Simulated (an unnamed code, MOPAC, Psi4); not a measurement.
Size of the dipole moment: 7 cases among small inorganics of H, N, O, F and Cl, in D, species as SMILES. Set-up: spin-orbit terms left out; dispersion terms only where a functional's name holds one; 6-31G* and kin with 6d, 5d where marked; non-relativistic. First-principles rows: single points at B3LYP-D3(BJ) geometries (unnamed code). Semi-empirical rows: dipoles at the shared geometry.

Measured values: NIST CCCBDB, as tabulated in the package chemicals; dipoles are vibrational averages. 

```
species                        atoms  measured  error of B3LYP/6-31G* (unnamed code)  error of MNDO (MOPAC)  error of SVWN5/6-31G* (unnamed code)  error of wB97X-D/6-31G* (Psi4)
-----------------------------  -----  --------  ------------------------------  ---------------------  ------------------------------  ------------------------------
F (HF)                             2      1.82                            0.03                   0.14                            0.05                            0.08
Cl (HCl)                           2      1.08                            0.38                   0.26                            0.47                            0.44
O (H2O)                            3      1.85                            0.22                  -0.06                            0.27                            0.28
O=[O+][O-] [ozone]                 3      0.53                            0.09                   0.50                            0.05                            0.11
OCl (HOCl)                         3      1.30                            0.44                   0.24                            0.48                            0.48
OO (H2O2) [hydrogen peroxide]      4      1.77                            0.08                  -0.21                            0.11                            0.12
N (NH3)                            4      1.47                            0.36                   0.26                            0.43                            0.42
```

| level | cases | mean signed error | mean absolute error | median absolute error | largest absolute error |
|---|---|---|---|---|---|
| B3LYP/6-31G* (unnamed code) | 7 | 0.229 | 0.229 | 0.220 | 0.44 |
| MNDO (MOPAC) | 7 | 0.161 | 0.239 | 0.240 | 0.50 |
| SVWN5/6-31G* (unnamed code) | 7 | 0.266 | 0.266 | 0.270 | 0.48 |
| wB97X-D/6-31G* (Psi4) | 7 | 0.276 | 0.276 | 0.280 | 0.48 |

B3LYP/6-31G* lies above in 7 of 7 cases and within 0.1 D in 3; mean signed error 0.229 D, mean absolute 0.229 D (0.232 over the 5 cases of up to 3 atoms, 0.220 over the larger). These figures hold for the species listed.

How the rows were picked: cases drawn at random among the computed members of the class that have a tabulated value. The batch they came from held 7 cases of this property in the class: 7 with a tabulated value, 0 with clean coupled cluster alone, 0 with neither, which enter no statistics. The levels are drawn from those run on every case listed, the commonest habits more often. No case is left out for the size of its miss. Left out are saddle points of the reference geometry, anions that the best level run finds unbound, excited spin states, species near biochemistry, 298 K rows of species without real B3LYP wavenumbers, cases with under five habitual levels, runs that failed or that the program found above a lower state of the same kind, table entries that another table contradicts, and a share of species set aside by lot.
